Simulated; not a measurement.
A run for the program: SC-NEVPT2 on SA-CASSCF(4,4)/cc-pVQZ on C2H2 (SMILES C#C), 2S+1 = 3, a spin state set in the input, which need not be the lowest.

Input:
```yaml
crystal:
  periodic: [false, false, false]
  atoms:
    - {symbol: C, position_ang: [0.63885885, 0.17421162, -0.12039707]}
    - {symbol: C, position_ang: [-0.63394934, -0.18976082, -0.12282036]}
    - {symbol: H, position_ang: [1.27780307, 0.41626016, 0.73211311]}
    - {symbol: H, position_ang: [-1.30726014, -0.32296495, 0.72719143]}
basis:
  gaussian:
    orbitals: cc-pVQZ
magnetization: {spin_polarized: false, initial_magnetization: 2}
correlation: {method: sc_nevpt2, electrons: outside_noble_gas, active_space: {window: {electrons: 4, orbitals: 4}, states: [{multiplicity: 1, weights: [1]}, {multiplicity: 3, weights: [1]}]}}
output: {orbitals: {seedname: ./end}}
```

The log:

```
Functional definition: HF
[...]
integrals: 0.30 GiB planned
2113 factors; integrals over basis functions are off by at most 1.3e-7 eV
mean field: 0.56 GiB planned
mean field evaluation 1: about -2086.8743 eV, gradient 1.6e1 eV
mean field evaluation 2: about -2086.8757 eV, gradient 1.6e1 eV
mean field evaluation 4: about -2088.4505 eV, gradient 2.1e0 eV
mean field evaluation 8: about -2088.4769 eV, gradient 1.3e-1 eV
mean field evaluation 16: about -2087.8783 eV, gradient 4.5e0 eV
mean field evaluation 32: about -2088.1610 eV, gradient 6.7e0 eV
mean field -2088.47709168 eV, -76.7501174985 hartree, gradient 8.8e-6 eV, S^2 2.000000; 4 other end points of the search recorded, 0 dependent functions left out
reference -2088.47709168 eV, -76.7501174985 hartree; 8, 6 occupied and 162, 164 virtual orbitals, 2113 factors
configuration interaction: 0.34 GiB planned
configuration interaction: 0.00 GiB planned
state -2091.13650355 eV, -76.8478490824 hartree
state -2091.13650355 eV, -76.8478490824 hartree; corrected -2098.16236321 eV, -77.1060446623 hartree
configuration interaction: 0.00 GiB planned
state -2089.27707383 eV, -76.7795163005 hartree
state -2089.27707383 eV, -76.7795163005 hartree; corrected -2096.17113713 eV, -77.0328684538 hartree
Total energy: -2097.16675017 eV, -77.0694565581 hartree
```

Self-consistency was reached. The last total energy is the mean of the averaged states.

Cost: about 40 core-seconds (a rough figure).
